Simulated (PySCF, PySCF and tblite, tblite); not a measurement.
# C4H9NS: a path driven as ring inversion, and NMR exchange, part 2 of 4

PySCF and tblite. Atoms count from 0. Earlier steps stand in the parts before.

### 16 Shieldings, start: PBE0/pcSseg-1

Job settings and geometry (Å):

```
{"job": {"kind": "nmr", "xc": "PBE0", "basis": "pcSseg-1", "pop": false}, "charge": 0, "multiplicity": 1}
C      1.260563     0.524467    -0.310089
C      1.262138    -0.962664     0.041333
S     -0.228611    -1.779189    -0.619207
C     -1.434544    -0.660767     0.168284
C     -1.137483     0.792975    -0.197096
N      0.153925     1.269989     0.254598
H      2.189736     0.979965     0.045286
H      1.214079     0.636377    -1.397439
H      1.276923    -1.114184     1.123193
H      2.111381    -1.473446    -0.407462
H     -2.413453    -0.966839    -0.194472
H     -1.382052    -0.816613     1.248352
H     -1.906226     1.438455     0.238284
H     -1.168740     0.903216    -1.285167
H      0.197951     1.236246     1.269691
```

Log:

```text
coarse grid: 12616 points
cycle   1  E = -610.2754122459  dE =  6.804e-01  |g| = 3.147e-01  |ddm| = 3.435e+00
cycle   2  E = -610.2797928559  dE = -4.381e-03  |g| = 3.138e-01  |ddm| = 7.267e-01
cycle   3  E = -610.3018810652  dE = -2.209e-02  |g| = 6.295e-02  |ddm| = 3.599e-01
cycle   4  E = -610.3026770434  dE = -7.960e-04  |g| = 1.495e-02  |ddm| = 7.652e-02
cycle   5  E = -610.3027231867  dE = -4.614e-05  |g| = 4.741e-03  |ddm| = 2.261e-02
cycle   6  E = -610.3027278426  dE = -4.656e-06  |g| = 1.134e-03  |ddm| = 6.097e-03
final grid: 115920 points
cycle   7  E = -610.3407851108  dE = -4.075e-05  |g| = 9.865e-03  |ddm| = 3.252e-02
cycle   8  E = -610.3407672447  dE =  1.787e-05  |g| = 1.297e-02  |ddm| = 2.061e-02
cycle   9  E = -610.3408092401  dE = -4.200e-05  |g| = 6.620e-04  |ddm| = 1.254e-02
cycle  10  E = -610.3408093495  dE = -1.094e-07  |g| = 1.425e-04  |ddm| = 1.007e-03
cycle  11  E = -610.3408093533  dE = -3.725e-09  |g| = 6.919e-05  |ddm| = 1.886e-04
cycle  12  E = -610.3408093544  dE = -1.111e-09  |g| = 1.242e-05  |ddm| = 7.741e-05
cycle  13  E = -610.3408093544  dE = -3.183e-11  |g| = 4.207e-06  |ddm| = 1.338e-05
converged SCF energy = -610.3408093544

GIAO shielding tensors (ppm)
atom      isotropic    diamagn.    paramagn.     s11        s22        s33       span
  0 C      134.230     244.068    -109.838    123.912    135.143    143.634     19.722
  1 C      150.373     250.568    -100.195    135.179    153.966    161.974     26.794
  2 S      499.948    1055.214    -555.267    370.768    503.883    625.191    254.423
  3 C      150.375     250.573    -100.198    135.182    153.974    161.970     26.788
  4 C      134.231     244.066    -109.835    123.914    135.139    143.641     19.726
  5 N      209.640     319.568    -109.928    183.194    184.013    261.712     78.518
  6 H       28.402      28.863      -0.461     23.139     27.331     34.735     11.596
  7 H       28.716      29.234      -0.518     24.789     27.753     33.605      8.816
  8 H       29.234      30.703      -1.469     24.581     27.984     35.138     10.557
  9 H       29.626      29.823      -0.197     25.270     27.068     36.539     11.270
 10 H       29.625      29.823      -0.198     25.269     27.068     36.539     11.270
 11 H       29.234      30.704      -1.470     24.580     27.984     35.138     10.558
 12 H       28.402      28.861      -0.460     23.139     27.330     34.735     11.595
 13 H       28.716      29.234      -0.518     24.788     27.754     33.605      8.817
 14 H       31.721      33.318      -1.597     25.307     30.383     39.472     14.165
```

Run time: 14 s. Hardware: 1 thread of Arm Neoverse V1, shared host; peak memory 0.74 GiB.

In short: HOMO -6.04 eV, LUMO 1.12 eV; dipole 1.47 D.

### 17 Shieldings, saddle of leg 4: PBE0/pcSseg-1

Job settings and geometry (Å):

```
{"job": {"kind": "nmr", "xc": "PBE0", "basis": "pcSseg-1", "pop": false}, "charge": 0, "multiplicity": 1}
C      1.262221     0.289100     0.162448
C      1.252445    -1.205095    -0.097046
S     -0.434632    -1.916100    -0.040100
C     -1.575065    -0.493621     0.187660
C     -1.037043     0.915279    -0.094260
N      0.278433     0.917270    -0.698913
H      1.064315     0.491906     1.229691
H      2.257658     0.671269    -0.077966
H      1.850047    -1.743158     0.638353
H      1.629747    -1.409558    -1.098649
H     -2.402910    -0.729054    -0.479632
H     -1.932859    -0.559636     1.215439
H     -1.036806     1.478570     0.859117
H     -1.717305     1.423555    -0.782221
H      0.541755     1.869275    -0.923921
```

Log:

```text
coarse grid: 12616 points
cycle   1  E = -610.2608140572  dE =  6.654e-01  |g| = 3.113e-01  |ddm| = 3.457e+00
cycle   2  E = -610.2625014336  dE = -1.687e-03  |g| = 3.306e-01  |ddm| = 7.680e-01
cycle   3  E = -610.2870965834  dE = -2.460e-02  |g| = 6.139e-02  |ddm| = 3.930e-01
cycle   4  E = -610.2878614227  dE = -7.648e-04  |g| = 1.630e-02  |ddm| = 7.965e-02
cycle   5  E = -610.2879183506  dE = -5.693e-05  |g| = 4.085e-03  |ddm| = 2.340e-02
cycle   6  E = -610.2879216678  dE = -3.317e-06  |g| = 9.221e-04  |ddm| = 4.963e-03
final grid: 115920 points
cycle   7  E = -610.3250970140  dE = -2.719e-05  |g| = 9.791e-03  |ddm| = 2.738e-02
cycle   8  E = -610.3250778949  dE =  1.912e-05  |g| = 1.315e-02  |ddm| = 2.024e-02
cycle   9  E = -610.3251209134  dE = -4.302e-05  |g| = 5.093e-04  |ddm| = 1.230e-02
cycle  10  E = -610.3251209704  dE = -5.698e-08  |g| = 1.552e-04  |ddm| = 6.878e-04
cycle  11  E = -610.3251209747  dE = -4.300e-09  |g| = 5.815e-05  |ddm| = 1.393e-04
cycle  12  E = -610.3251209754  dE = -7.017e-10  |g| = 1.210e-05  |ddm| = 6.477e-05
converged SCF energy = -610.3251209754

GIAO shielding tensors (ppm)
atom      isotropic    diamagn.    paramagn.     s11        s22        s33       span
  0 C      138.483     245.268    -106.785    114.222    140.702    160.525     46.303
  1 C      153.737     247.157     -93.420    140.500    159.967    160.744     20.243
  2 S      599.082    1053.828    -454.746    448.193    605.032    744.022    295.829
  3 C      162.955     247.043     -84.088    141.418    170.441    177.005     35.587
  4 C      139.616     242.735    -103.119    119.956    131.211    167.682     47.726
  5 N      224.361     318.015     -93.653    194.706    209.673    268.705     73.998
  6 H       29.359      30.038      -0.679     25.097     28.117     34.864      9.767
  7 H       28.576      29.157      -0.582     24.187     26.865     34.675     10.488
  8 H       29.152      29.069       0.083     23.595     27.240     36.620     13.025
  9 H       28.415      29.137      -0.722     23.097     26.921     35.227     12.129
 10 H       28.904      28.977      -0.072     22.975     27.347     36.391     13.417
 11 H       28.862      29.393      -0.531     23.037     27.476     36.073     13.036
 12 H       28.602      29.457      -0.855     22.671     28.326     34.810     12.139
 13 H       28.280      28.614      -0.334     23.568     26.809     34.464     10.895
 14 H       31.053      31.877      -0.824     21.985     28.924     42.251     20.266
```

It took 13 s on 1 thread of Arm Neoverse V1, shared host; peak memory 0.82 GiB.

Key values: HOMO -5.89 eV, LUMO 1.10 eV; dipole 2.87 D.

### 18 Shieldings, end: PBE0/pcSseg-1

Job settings and geometry (Å):

```
{"job": {"kind": "nmr", "xc": "PBE0", "basis": "pcSseg-1", "pop": false}, "charge": 0, "multiplicity": 1}
C      1.280316     0.242593     0.294165
C      1.077206    -1.100343    -0.380481
S     -0.474950    -1.877131     0.197464
C     -1.459347    -0.354920     0.440634
C     -0.980715     0.729767    -0.518532
N      0.349357     1.237732    -0.225505
H      1.192334     0.098774     1.384187
H      2.293545     0.606272     0.087511
H      1.871341    -1.794972    -0.113642
H      1.039765    -0.991818    -1.463947
H     -2.494783    -0.626795     0.245352
H     -1.361395    -0.038448     1.480847
H     -1.680988     1.568220    -0.504938
H     -0.977882     0.319836    -1.535273
H      0.302439     2.016050     0.421972
```

Log:

```text
coarse grid: 12616 points
cycle   1  E = -610.2668469141  dE =  6.786e-01  |g| = 3.109e-01  |ddm| = 3.457e+00
cycle   2  E = -610.2704649167  dE = -3.618e-03  |g| = 3.153e-01  |ddm| = 7.022e-01
cycle   3  E = -610.2924233122  dE = -2.196e-02  |g| = 6.202e-02  |ddm| = 3.447e-01
cycle   4  E = -610.2932025481  dE = -7.792e-04  |g| = 1.503e-02  |ddm| = 7.388e-02
cycle   5  E = -610.2932507301  dE = -4.818e-05  |g| = 4.369e-03  |ddm| = 2.281e-02
cycle   6  E = -610.2932546739  dE = -3.944e-06  |g| = 1.060e-03  |ddm| = 5.633e-03
final grid: 115920 points
cycle   7  E = -610.3316558966  dE = -4.487e-05  |g| = 9.677e-03  |ddm| = 3.364e-02
cycle   8  E = -610.3316380766  dE =  1.782e-05  |g| = 1.286e-02  |ddm| = 1.916e-02
cycle   9  E = -610.3316790446  dE = -4.097e-05  |g| = 6.425e-04  |ddm| = 1.181e-02
cycle  10  E = -610.3316791466  dE = -1.020e-07  |g| = 1.067e-04  |ddm| = 8.973e-04
cycle  11  E = -610.3316791487  dE = -2.044e-09  |g| = 5.574e-05  |ddm| = 1.362e-04
cycle  12  E = -610.3316791494  dE = -7.258e-10  |g| = 7.195e-06  |ddm| = 4.883e-05
converged SCF energy = -610.3316791494

GIAO shielding tensors (ppm)
atom      isotropic    diamagn.    paramagn.     s11        s22        s33       span
  0 C      140.135     244.670    -104.535    132.168    136.170    152.067     19.899
  1 C      157.609     248.976     -91.368    145.291    159.242    168.294     23.003
  2 S      527.587    1054.710    -527.122    423.672    488.769    670.321    246.649
  3 C      155.014     250.207     -95.193    143.196    156.469    165.376     22.180
  4 C      141.097     243.990    -102.893    123.475    144.658    155.159     31.685
  5 N      229.991     318.997     -89.006    192.528    214.363    283.082     90.554
  6 H       28.386      30.066      -1.680     24.716     26.637     33.806      9.090
  7 H       28.218      28.409      -0.191     22.746     26.855     35.053     12.307
  8 H       29.361      29.076       0.285     24.008     26.908     37.166     13.158
  9 H       28.499      29.766      -1.267     23.757     26.512     35.228     11.471
 10 H       29.332      29.497      -0.165     24.035     27.224     36.736     12.701
 11 H       28.761      30.426      -1.665     23.990     27.125     35.169     11.179
 12 H       28.682      29.019      -0.337     23.718     27.547     34.779     11.061
 13 H       28.412      29.521      -1.109     24.309     26.755     34.172      9.863
 14 H       31.443      32.565      -1.122     22.224     30.031     42.074     19.850
```

Wall time 13 s (1 thread of Arm Neoverse V1, shared host); peak memory 0.81 GiB.

In short: HOMO -6.22 eV, LUMO 1.09 eV; dipole 1.79 D.

### 19 Single-point energy, minimum 1: PBE0/pcSseg-1

Job settings and geometry (Å):

```
{"job": {"kind": "sp", "xc": "PBE0", "basis": "pcSseg-1", "pop": false}, "charge": 0, "multiplicity": 1}
C      1.181225     0.273447    -0.525480
C      1.195831    -0.916902     0.427812
S     -0.322020    -1.912247     0.202909
C     -1.437601    -0.573249    -0.353252
C     -1.072465     0.734875     0.321638
N      0.172654     1.272848    -0.214122
H      2.160219     0.758393    -0.522663
H      0.999601    -0.095613    -1.541697
H      1.249273    -0.592887     1.468915
H      2.030852    -1.582112     0.216893
H     -1.375393    -0.484659    -1.437427
H     -2.440362    -0.890045    -0.073074
H     -1.033746     0.563316     1.410475
H     -1.856384     1.476546     0.129516
H      0.538125     1.964568     0.430179
```

Log:

```text
coarse grid: 12616 points
cycle   1  E = -610.2676470211  dE =  6.788e-01  |g| = 3.108e-01  |ddm| = 3.457e+00
cycle   2  E = -610.2712323516  dE = -3.585e-03  |g| = 3.156e-01  |ddm| = 7.022e-01
cycle   3  E = -610.2932214033  dE = -2.199e-02  |g| = 6.193e-02  |ddm| = 3.449e-01
cycle   4  E = -610.2939982988  dE = -7.769e-04  |g| = 1.505e-02  |ddm| = 7.388e-02
cycle   5  E = -610.2940466481  dE = -4.835e-05  |g| = 4.372e-03  |ddm| = 2.283e-02
cycle   6  E = -610.2940505965  dE = -3.948e-06  |g| = 1.061e-03  |ddm| = 5.633e-03
final grid: 115920 points
cycle   7  E = -610.3316573267  dE = -3.917e-05  |g| = 9.639e-03  |ddm| = 3.318e-02
cycle   8  E = -610.3316393089  dE =  1.802e-05  |g| = 1.287e-02  |ddm| = 1.921e-02
cycle   9  E = -610.3316802207  dE = -4.091e-05  |g| = 5.981e-04  |ddm| = 1.180e-02
cycle  10  E = -610.3316803102  dE = -8.954e-08  |g| = 1.103e-04  |ddm| = 8.562e-04
cycle  11  E = -610.3316803125  dE = -2.234e-09  |g| = 5.408e-05  |ddm| = 1.343e-04
cycle  12  E = -610.3316803132  dE = -6.761e-10  |g| = 7.029e-06  |ddm| = 4.628e-05
converged SCF energy = -610.3316803132
```

Run time: 6.6 s. Hardware: 1 thread of Arm Neoverse V1, shared host; peak memory 0.59 GiB.

This run: HOMO -6.22 eV, LUMO 1.09 eV; dipole 1.79 D.

Single-point energy, saddle of leg 2: PBE0/pcSseg-1:

Job settings and geometry (Å):

```
{"job": {"kind": "sp", "xc": "PBE0", "basis": "pcSseg-1", "pop": false}, "charge": 0, "multiplicity": 1}
C      1.316659     0.419159    -0.112447
C      1.244529    -1.088237     0.164040
S     -0.376432    -1.928288    -0.042523
C     -1.633637    -0.596598    -0.074268
C     -1.035487     0.773447     0.181188
N      0.104994     0.954333    -0.696847
H      1.557870     0.930544     0.839652
H      2.133879     0.612686    -0.811768
H      1.561022    -1.297542     1.186155
H      1.896505    -1.634859    -0.515784
H     -2.077171    -0.627514    -1.069075
H     -2.385836    -0.850564     0.672129
H     -0.756408     0.875179     1.244703
H     -1.795492     1.525767    -0.044944
H      0.245006     1.932487    -0.920210
```

Log:

```text
coarse grid: 12616 points
cycle   1  E = -610.2610800908  dE =  6.650e-01  |g| = 3.116e-01  |ddm| = 3.457e+00
cycle   2  E = -610.2627579970  dE = -1.678e-03  |g| = 3.309e-01  |ddm| = 7.685e-01
cycle   3  E = -610.2874042798  dE = -2.465e-02  |g| = 6.139e-02  |ddm| = 3.931e-01
cycle   4  E = -610.2881693316  dE = -7.651e-04  |g| = 1.630e-02  |ddm| = 7.964e-02
cycle   5  E = -610.2882262294  dE = -5.690e-05  |g| = 4.083e-03  |ddm| = 2.339e-02
cycle   6  E = -610.2882295444  dE = -3.315e-06  |g| = 9.225e-04  |ddm| = 4.963e-03
final grid: 115920 points
cycle   7  E = -610.3250949595  dE = -2.855e-05  |g| = 1.000e-02  |ddm| = 2.823e-02
cycle   8  E = -610.3250748790  dE =  2.008e-05  |g| = 1.346e-02  |ddm| = 2.060e-02
cycle   9  E = -610.3251199266  dE = -4.505e-05  |g| = 5.038e-04  |ddm| = 1.255e-02
cycle  10  E = -610.3251199833  dE = -5.668e-08  |g| = 1.538e-04  |ddm| = 6.988e-04
cycle  11  E = -610.3251199874  dE = -4.045e-09  |g| = 6.446e-05  |ddm| = 1.465e-04
cycle  12  E = -610.3251199882  dE = -8.760e-10  |g| = 1.177e-05  |ddm| = 7.107e-05
converged SCF energy = -610.3251199882
```

It took 6.4 s on 1 thread of Arm Neoverse V1, shared host; peak memory 0.58 GiB.

In short: HOMO -5.89 eV, LUMO 1.10 eV; dipole 2.88 D.

Single-point energy, minimum 2: PBE0/pcSseg-1:

Job settings and geometry (Å):

```
{"job": {"kind": "sp", "xc": "PBE0", "basis": "pcSseg-1", "pop": false}, "charge": 0, "multiplicity": 1}
C      1.203228     0.303426     0.203949
C      1.197049    -1.187259    -0.140221
S     -0.457846    -1.736144    -0.688904
C     -1.425485    -0.520651     0.248862
C     -1.111839     0.895415    -0.227424
N      0.271524     0.999822    -0.659577
H      0.969835     0.445158     1.273920
H      2.207778     0.696040     0.030938
H      1.499218    -1.794096     0.714252
H      1.855430    -1.394838    -0.981362
H     -2.473550    -0.766072     0.092847
H     -1.184988    -0.657021     1.303938
H     -1.357128     1.596728     0.592057
H     -1.736323     1.144494    -1.090198
H      0.526424     1.971566    -0.782388
```

Log:

```text
coarse grid: 12616 points
cycle   1  E = -610.2627535661  dE =  6.930e-01  |g| = 3.224e-01  |ddm| = 3.477e+00
cycle   2  E = -610.2620027262  dE =  7.508e-04  |g| = 3.556e-01  |ddm| = 8.772e-01
cycle   3  E = -610.2907789389  dE = -2.878e-02  |g| = 6.007e-02  |ddm| = 4.646e-01
cycle   4  E = -610.2915014976  dE = -7.226e-04  |g| = 1.656e-02  |ddm| = 8.266e-02
cycle   5  E = -610.2915613492  dE = -5.985e-05  |g| = 4.238e-03  |ddm| = 2.511e-02
cycle   6  E = -610.2915649969  dE = -3.648e-06  |g| = 8.648e-04  |ddm| = 5.444e-03
final grid: 115920 points
cycle   7  E = -610.3293528130  dE = -3.530e-05  |g| = 9.995e-03  |ddm| = 3.113e-02
cycle   8  E = -610.3293322388  dE =  2.057e-05  |g| = 1.355e-02  |ddm| = 2.172e-02
cycle   9  E = -610.3293776561  dE = -4.542e-05  |g| = 6.138e-04  |ddm| = 1.329e-02
cycle  10  E = -610.3293777421  dE = -8.602e-08  |g| = 1.529e-04  |ddm| = 8.348e-04
cycle  11  E = -610.3293777464  dE = -4.265e-09  |g| = 6.426e-05  |ddm| = 1.485e-04
cycle  12  E = -610.3293777472  dE = -8.795e-10  |g| = 1.200e-05  |ddm| = 7.119e-05
converged SCF energy = -610.3293777472
```

Wall time 6.5 s (1 thread of Arm Neoverse V1, shared host); peak memory 0.6 GiB.

In short: HOMO -5.90 eV, LUMO 1.10 eV; dipole 2.76 D.

### 20 Single-point energy, minimum 3: PBE0/pcSseg-1

Job settings and geometry (Å):

```
{"job": {"kind": "sp", "xc": "PBE0", "basis": "pcSseg-1", "pop": false}, "charge": 0, "multiplicity": 1}
C      1.280883     0.237485     0.302837
C      1.075866    -1.104492    -0.373109
S     -0.479405    -1.877809     0.201127
C     -1.460661    -0.353333     0.443139
C     -0.977215     0.730862    -0.514292
N      0.353510     1.235291    -0.218101
H      1.190169     0.093141     1.392551
H      2.295443     0.598776     0.098554
H      1.867709    -1.801173    -0.104874
H      1.041048    -0.995324    -1.456598
H     -2.496333    -0.622565     0.245257
H     -1.364333    -0.037705     1.483805
H     -1.675529     1.571024    -0.501675
H     -0.973073     0.321580    -1.531313
H      0.307207     2.013366     0.429710
```

Log:

```text
coarse grid: 12616 points
cycle   1  E = -610.2668472680  dE =  6.785e-01  |g| = 3.108e-01  |ddm| = 3.457e+00
cycle   2  E = -610.2704639985  dE = -3.617e-03  |g| = 3.153e-01  |ddm| = 7.021e-01
cycle   3  E = -610.2924218936  dE = -2.196e-02  |g| = 6.202e-02  |ddm| = 3.447e-01
cycle   4  E = -610.2932010126  dE = -7.791e-04  |g| = 1.503e-02  |ddm| = 7.387e-02
cycle   5  E = -610.2932492058  dE = -4.819e-05  |g| = 4.370e-03  |ddm| = 2.281e-02
cycle   6  E = -610.2932531503  dE = -3.945e-06  |g| = 1.060e-03  |ddm| = 5.633e-03
final grid: 115920 points
cycle   7  E = -610.3316556161  dE = -4.475e-05  |g| = 9.669e-03  |ddm| = 3.357e-02
cycle   8  E = -610.3316378219  dE =  1.779e-05  |g| = 1.285e-02  |ddm| = 1.914e-02
cycle   9  E = -610.3316787291  dE = -4.091e-05  |g| = 6.419e-04  |ddm| = 1.180e-02
cycle  10  E = -610.3316788309  dE = -1.018e-07  |g| = 1.069e-04  |ddm| = 8.962e-04
cycle  11  E = -610.3316788329  dE = -2.047e-09  |g| = 5.574e-05  |ddm| = 1.362e-04
cycle  12  E = -610.3316788337  dE = -7.292e-10  |g| = 7.184e-06  |ddm| = 4.882e-05
converged SCF energy = -610.3316788337
```

It took 6.5 s on 1 thread of Arm Neoverse V1, shared host; peak memory 0.61 GiB.

This run: HOMO -6.22 eV, LUMO 1.09 eV; dipole 1.79 D.

Single-point energy, minimum 4: PBE0/pcSseg-1:

Job settings and geometry (Å):

```
{"job": {"kind": "sp", "xc": "PBE0", "basis": "pcSseg-1", "pop": false}, "charge": 0, "multiplicity": 1}
C      1.372601     0.373254    -0.249617
C      1.095908    -1.049768     0.228896
S     -0.292664    -1.771979    -0.689450
C     -1.577974    -0.603201    -0.121344
C     -0.978110     0.763352     0.215690
N      0.142619     1.026768    -0.663751
H      1.891043     0.915502     0.563257
H      2.032393     0.350879    -1.121692
H      0.835931    -1.078989     1.287720
H      1.954080    -1.696203     0.059868
H     -2.276139    -0.527275    -0.952571
H     -2.086864    -1.036992     0.740412
H     -0.691274     0.797425     1.281563
H     -1.742018     1.527561     0.055083
H      0.299276     2.019083    -0.786977
```

Log:

```text
coarse grid: 12616 points
cycle   1  E = -610.2628359027  dE =  6.926e-01  |g| = 3.224e-01  |ddm| = 3.477e+00
cycle   2  E = -610.2620929594  dE =  7.429e-04  |g| = 3.556e-01  |ddm| = 8.767e-01
cycle   3  E = -610.2908588334  dE = -2.877e-02  |g| = 6.004e-02  |ddm| = 4.642e-01
cycle   4  E = -610.2915806770  dE = -7.218e-04  |g| = 1.658e-02  |ddm| = 8.267e-02
cycle   5  E = -610.2916406990  dE = -6.002e-05  |g| = 4.234e-03  |ddm| = 2.511e-02
cycle   6  E = -610.2916443414  dE = -3.642e-06  |g| = 8.632e-04  |ddm| = 5.438e-03
final grid: 115920 points
cycle   7  E = -610.3293631240  dE = -3.434e-05  |g| = 9.880e-03  |ddm| = 3.285e-02
cycle   8  E = -610.3293427816  dE =  2.034e-05  |g| = 1.344e-02  |ddm| = 2.147e-02
cycle   9  E = -610.3293873844  dE = -4.460e-05  |g| = 5.779e-04  |ddm| = 1.308e-02
cycle  10  E = -610.3293874616  dE = -7.721e-08  |g| = 1.458e-04  |ddm| = 8.018e-04
cycle  11  E = -610.3293874654  dE = -3.807e-09  |g| = 6.284e-05  |ddm| = 1.415e-04
cycle  12  E = -610.3293874663  dE = -8.401e-10  |g| = 1.158e-05  |ddm| = 6.999e-05
converged SCF energy = -610.3293874663
```

It took 6.8 s on 1 thread of Arm Neoverse V1, shared host; peak memory 0.59 GiB.

In short: HOMO -5.90 eV, LUMO 1.10 eV; dipole 2.76 D.

Single-point energy, minimum 5: PBE0/pcSseg-1:

Job settings and geometry (Å):

```
{"job": {"kind": "sp", "xc": "PBE0", "basis": "pcSseg-1", "pop": false}, "charge": 0, "multiplicity": 1}
C      1.178589     0.277884    -0.534255
C      1.198459    -0.911935     0.419616
S     -0.317281    -1.911202     0.197813
C     -1.437394    -0.574988    -0.356069
C     -1.074080     0.733985     0.318072
N      0.168740     1.275109    -0.220021
H      2.156480     0.765100    -0.534745
H      0.994429    -0.092056    -1.549696
H      1.252947    -0.587113     1.460458
H      2.034936    -1.574938     0.207494
H     -1.377768    -0.486365    -1.440343
H     -2.438746    -0.894234    -0.073738
H     -1.032643     0.562190     1.406739
H     -1.860225     1.473765     0.127747
H      0.534322     1.966769     0.424343
```

Log:

```text
coarse grid: 12616 points
cycle   1  E = -610.2676466427  dE =  6.788e-01  |g| = 3.108e-01  |ddm| = 3.457e+00
cycle   2  E = -610.2712366696  dE = -3.590e-03  |g| = 3.155e-01  |ddm| = 7.021e-01
cycle   3  E = -610.2932191142  dE = -2.198e-02  |g| = 6.194e-02  |ddm| = 3.449e-01
cycle   4  E = -610.2939962341  dE = -7.771e-04  |g| = 1.506e-02  |ddm| = 7.387e-02
cycle   5  E = -610.2940445837  dE = -4.835e-05  |g| = 4.373e-03  |ddm| = 2.283e-02
cycle   6  E = -610.2940485336  dE = -3.950e-06  |g| = 1.061e-03  |ddm| = 5.633e-03
final grid: 115920 points
cycle   7  E = -610.3316485665  dE = -3.915e-05  |g| = 9.635e-03  |ddm| = 3.317e-02
cycle   8  E = -610.3316305639  dE =  1.800e-05  |g| = 1.286e-02  |ddm| = 1.920e-02
cycle   9  E = -610.3316714445  dE = -4.088e-05  |g| = 5.980e-04  |ddm| = 1.179e-02
cycle  10  E = -610.3316715340  dE = -8.951e-08  |g| = 1.105e-04  |ddm| = 8.560e-04
cycle  11  E = -610.3316715362  dE = -2.243e-09  |g| = 5.411e-05  |ddm| = 1.344e-04
cycle  12  E = -610.3316715369  dE = -6.786e-10  |g| = 7.011e-06  |ddm| = 4.636e-05
converged SCF energy = -610.3316715369
```

It took 6.9 s on 1 thread of Arm Neoverse V1, shared host; peak memory 0.59 GiB.

Key values: HOMO -6.22 eV, LUMO 1.09 eV; dipole 1.79 D.

(Continued in part 3 of 4.)
